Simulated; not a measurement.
# SiNH3F− (SMILES N[SiH-]F) at 6 levels

We compute a comparison of 6 runs (PBE/STO-3G, UB3LYP/STO-3G, UPBE/STO-3G, wB97M-V/STO-3G, wB97X/STO-3G, CCSD(T)/STO-3G) of SiNH3F−. 

Program for the calculation: unnamed code.

2 further runs of the same task are left out: 2 that didn't finish.

## (1) The structure to begin with

The species is SiNH3F− (6 atoms), meant as a singlet with charge -1. As SMILES, `N[SiH-]F`. The H4–N1 distance was set to 2.028 Å, away from the relaxed value. At this shape a bond of the SMILES string is far longer than usual.

Bond lengths: N1–Si2 1.786 Å, Si2–F3 1.719 Å, N1–H5 1.021 Å, Si2–H6 1.560 Å. Angles: N1–Si2–F3 97.4°, N1–Si2–H6 102.8°, F3–Si2–H6 93.1°, Si2–N1–H5 115.3°.

## (2) The energy at PBE/STO-3G (run 1)

The input, input.yaml:

```yaml
crystal:
  periodic: [false, false, false]
  atoms:
    - {symbol: "N", position_ang: [0.008833, -0.631453, -0.839146]}
    - {symbol: Si, position_ang: [0.696703, -1.268203, 0.681244]}
    - {symbol: F, position_ang: [2.058873, -2.058343, -0.007416]}
    - {symbol: H, position_ang: [-1.421390, 0.759670, -0.473570]}
    - {symbol: H, position_ang: [0.683033, -0.208043, -1.479156]}
    - {symbol: H, position_ang: [1.549473, -0.071393, 1.204114]}
basis:
  gaussian:
    orbitals: STO-3G
total_charge: -1
hamiltonian:
  xc: {name: PBE}
accuracy: high
```

On the command line:

```
$ dft run input.yaml --threads 1 --pin off --max-ram 2610MiB --events-out events.jsonl --progress --plain --runs-dir runs
```

What it wrote:

```text
Warning: RAYON_NUM_THREADS=1 ignored (pool sized by the plan → 1); use --threads N
Functional definition: PBE
  name "PBE"
  parameter kappa = 0.804
  parameter beta = 0.06672455060314922
  exchange = pbe_x(kappa = kappa, mu = beta*pi^2/3)
  correlation = pbe_c(beta = beta)
407 factors; integrals over basis functions are off by at most 3.5e-8 eV
mean field evaluation 1: about -11917.1370 eV, gradient 9.4e1 eV
mean field evaluation 2: about -11770.7619 eV, gradient 1.6e2 eV
mean field evaluation 4: about -11947.1669 eV, gradient 4.2e1 eV
mean field evaluation 8: about -11956.7697 eV, gradient 3.2e1 eV
mean field evaluation 16: about -11964.5671 eV, gradient 4.4e-2 eV
mean field -11964.56708707 eV, -439.6897305749 hartree, gradient 2.3e-8 eV, S^2 0.000000; 1 other end points of the search recorded, 0 dependent functions left out
reference -11964.56708892 eV, -439.6897306428 hartree; 17, 17 occupied and 5, 5 virtual orbitals, 407 factors
Total energy: -11964.56708892 eV, -439.6897306428 hartree
```

Wall time 1.9 s (1 thread of Arm Neoverse V1, shared host); peak memory 0.1 GiB.

## (3) A single-point energy at UB3LYP/STO-3G (run 2)

The input, job.yaml:

```yaml
crystal:
  periodic: [false, false, false]
  atoms:
    - symbol: "N"
      position_ang: [0.008833, -0.631453, -0.839146]
    - symbol: Si
      position_ang: [0.696703, -1.268203, 0.681244]
    - symbol: F
      position_ang: [2.058873, -2.058343, -0.007416]
    - symbol: H
      position_ang: [-1.421390, 0.759670, -0.473570]
    - symbol: H
      position_ang: [0.683033, -0.208043, -1.479156]
    - symbol: H
      position_ang: [1.549473, -0.071393, 1.204114]
basis:
  gaussian:
    orbitals: STO-3G
total_charge: -1
magnetization:
  spin_polarized: true
hamiltonian:
  xc: {name: B3LYP}
accuracy: high
```

On the command line:

```
$ dft run job.yaml --threads 1 --pin off --max-ram 2610MiB --events-out events.jsonl --progress --plain --runs-dir runs
```

What it wrote:

```text
Warning: RAYON_NUM_THREADS=1 ignored (pool sized by the plan → 1); use --threads N
Functional definition: B3LYP
  name "B3LYP"
  parameter a0 = 0.2
  parameter ax = 0.72
  parameter ac = 0.81
  exchange = (1 - a0 - ax)*slater_x + ax*b88_x + a0*exact_x
  correlation = (1 - ac)*vwn_rpa_c + ac*lyp_c
407 factors; integrals over basis functions are off by at most 3.5e-8 eV
mean field evaluation 1: about -11946.3517 eV, gradient 4.6e1 eV
mean field evaluation 2: about -11813.4739 eV, gradient 1.3e2 eV
mean field evaluation 4: about -11963.5883 eV, gradient 2.8e1 eV
mean field evaluation 8: about -11972.8180 eV, gradient 4.9e0 eV
mean field evaluation 16: about -11973.0354 eV, gradient 5.2e-4 eV
mean field evaluation 32: about -11973.0399 eV, gradient 2.3e-1 eV
mean field evaluation 64: about -11973.3812 eV, gradient 1.4e-4 eV
mean field -11973.38124095 eV, -440.0136447557 hartree, gradient 2.3e-8 eV, S^2 0.661167; 8 other end points of the search recorded, 0 dependent functions left out
reference -11973.38126882 eV, -440.0136457797 hartree; 17, 17 occupied and 5, 5 virtual orbitals, 407 factors
Total energy: -11973.38126882 eV, -440.0136457797 hartree
```

Wall time 8.1 s (1 thread of Arm Neoverse V1, shared host); peak memory 0.14 GiB.

## (4) The energy at UPBE/STO-3G (run 3)

The input, molecule.yaml:

```yaml
crystal:
  periodic: [false, false, false]
  atoms:
    - symbol: "N"
      position_ang: [0.008833, -0.631453, -0.839146]
    - symbol: Si
      position_ang: [0.696703, -1.268203, 0.681244]
    - symbol: F
      position_ang: [2.058873, -2.058343, -0.007416]
    - symbol: H
      position_ang: [-1.421390, 0.759670, -0.473570]
    - symbol: H
      position_ang: [0.683033, -0.208043, -1.479156]
    - symbol: H
      position_ang: [1.549473, -0.071393, 1.204114]
basis:
  gaussian: {orbitals: STO-3G}
total_charge: -1
accuracy: high
hamiltonian: {xc: {name: PBE}}
magnetization: {spin_polarized: true, initial_magnetization: 0}
```

On the command line:

```
$ dft run molecule.yaml --threads 1 --pin off --max-ram 2610MiB --events-out events.jsonl --progress --plain --runs-dir runs
```

What it wrote, cut to the lines that bear on the results:

```text
Warning: RAYON_NUM_THREADS=1 ignored (pool sized by the plan → 1); use --threads N
[... 6 set-up lines as earlier in the session ...]
407 factors; integrals over basis functions are off by at most 3.5e-8 eV
mean field evaluation 1: about -11917.1370 eV, gradient 6.6e1 eV
mean field evaluation 2: about -11770.7619 eV, gradient 1.2e2 eV
mean field evaluation 4: about -11947.1669 eV, gradient 3.0e1 eV
mean field evaluation 8: about -11956.7697 eV, gradient 2.2e1 eV
mean field evaluation 16: about -11964.5670 eV, gradient 4.7e-2 eV
mean field evaluation 32: about -11964.6621 eV, gradient 1.6e-6 eV
mean field evaluation 64: about -11964.3072 eV, gradient 9.6e-1 eV
mean field -11964.66208879 eV, -439.6932218237 hartree, gradient 1.6e-8 eV, S^2 0.491744; 7 other end points of the search recorded, 0 dependent functions left out
reference -11964.66209066 eV, -439.6932218926 hartree; 17, 17 occupied and 5, 5 virtual orbitals, 407 factors
Total energy: -11964.66209066 eV, -439.6932218926 hartree
```

Wall time 6 s (1 thread of Arm Neoverse V1, shared host); peak memory 0.14 GiB.

Runs 4 to 5 aren't shown in full; the table further down has their settings and results.

## (5) A single-point energy at CCSD(T)/STO-3G (run 6)

The input, input.yaml:

```yaml
basis:
  gaussian:
    orbitals: STO-3G
crystal:
  periodic: [false, false, false]
  atoms:
    - symbol: N
      position_ang: [0.008833, -0.631453, -0.839146]
    - symbol: Si
      position_ang: [0.696703, -1.268203, 0.681244]
    - symbol: F
      position_ang: [2.058873, -2.058343, -0.007416]
    - symbol: H
      position_ang: [-1.421390, 0.759670, -0.473570]
    - symbol: H
      position_ang: [0.683033, -0.208043, -1.479156]
    - symbol: H
      position_ang: [1.549473, -0.071393, 1.204114]
total_charge: -1
scf:
  omitted_lower_state_checks: [cluster_reference, increment]
correlation:
  method: ccsd_t
  frozen_orbitals: {F: 1, H: 0, "N": 1, Si: 5}
accuracy: high
```

On the command line:

```
$ dft run input.yaml --threads 1 --pin off --max-ram 2610MiB --events-out events.jsonl --progress --plain --runs-dir runs
```

What it wrote:

```text
Warning: RAYON_NUM_THREADS=1 ignored (pool sized by the plan → 1); use --threads N
[... 12 lines left out ...]
7 core orbitals not correlated: weight in the atoms' cores, before any rotation towards them, 1.000 or more for the frozen orbitals, at most 0.000 for the correlated occupied ones
[... 40 lines left out ...]
WARN: these amplitudes may be one of several solutions (largest doubles amplitude 0.48, level shift 4.29 eV)
Total energy: -11943.31294028 eV, -438.9086550870 hartree
Checks for a lower state left out: cluster_reference, increment
```

Run time: 0.28 s. Hardware: 1 thread of Arm Neoverse V1, shared host.

## (6) Overview of the runs

```
run           level  frozen core orbitals  energy (Eh)  wall time
  1      PBE/STO-3G                     –  -439.689731      1.9 s
  2   UB3LYP/STO-3G                     –  -440.013646      8.1 s
  3     UPBE/STO-3G                     –  -439.693222        6 s
  4  wB97M-V/STO-3G                     –  -440.004233       26 s
  5    wB97X/STO-3G                     –  -439.949586      7.2 s
  6  CCSD(T)/STO-3G                     7  -438.908655     0.28 s
```

## (7) What came out

```
                                          quantity          value
                               run 6: total energy  -438.90866 Eh
run 6: correlation energy (7 core orbitals frozen)     -219.1 mEh
                             run 6: (T) correction      -5.72 mEh
                              run 6: T1 diagnostic          0.037
```

Totals of different functionals can't be ranked against each other. In run 6 the T1 diagnostic is large, so a single reference may not serve. In run 6 the log says that unrestricted orbitals would lower the reference, so the values rest on an unstable closed-shell determinant (other closed-shell runs at this shape may share the fault). In runs 1, 2, 3, 4, 5, 6 the basis is minimal, so the values are rough. Spin contamination of the reference: run 2 ⟨S²⟩ = 0.66, run 3 ⟨S²⟩ = 0.49. Where it is this large, the reference is a mixture of spin states, and values that rest on it are in doubt. All runs together took 50 s, the longest 26 s.
